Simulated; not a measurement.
LuIO:
Space group P4/nmm, origin choice 1 (No. 129); a = 3.8482 Å, b = 3.8482 Å, c = 9.2918 Å, α = 90.00°, β = 90.00°, γ = 90.00°

```json
[
 {"atom": "Lu", "site": "2c", "symmetry": "4mm", "x": "0.0000", "y": "0.5000", "z": "0.3858"},
 {"atom": "I", "site": "2c", "symmetry": "4mm", "x": "0.5000", "y": "0.0000", "z": "0.1825"},
 {"atom": "O", "site": "2b", "symmetry": "-4m2", "x": "0.5000", "y": "0.5000", "z": "0.5000"}
]
```

Relaxed with r²SCAN+D4.

**Question.** Tabulate the valence density and the electron localisation function along the shortest Lu–O contact (2.20 Å), r²SCAN+D4 (plane waves, PAW).

**Answer.** 

```csv
distance from Lu (Å),density (e/Å³),ELF
0.22,35.17,0.83
0.33,24.66,0.86
0.44,15.40,0.87
0.55,8.77,0.86
0.66,4.64,0.81
0.77,2.35,0.66
0.88,1.19,0.42
0.99,0.68,0.20
1.10,0.52,0.14
1.21,0.53,0.24
1.32,0.69,0.52
1.43,1.01,0.75
1.54,1.58,0.83
1.65,2.57,0.83
1.76,3.97,0.78
1.87,5.48,0.65
1.98,6.69,0.46
```

The density is the valence pseudo-density with augmentation charge, so density and ELF within about 1 Å of a nucleus are not all-electron values.

A phase with this formula and space group has been measured at room temperature (as given in COD 2216822: Acta Crystallographica Section E 63, i193 (2007)). The cell was relaxed with r²SCAN+D4 under the symmetry of its start; whether a distortion lowers the energy is not shown. Spin–orbit coupling is left out wherever it is not named.

Potentials: the later of the program's two PAW sets.
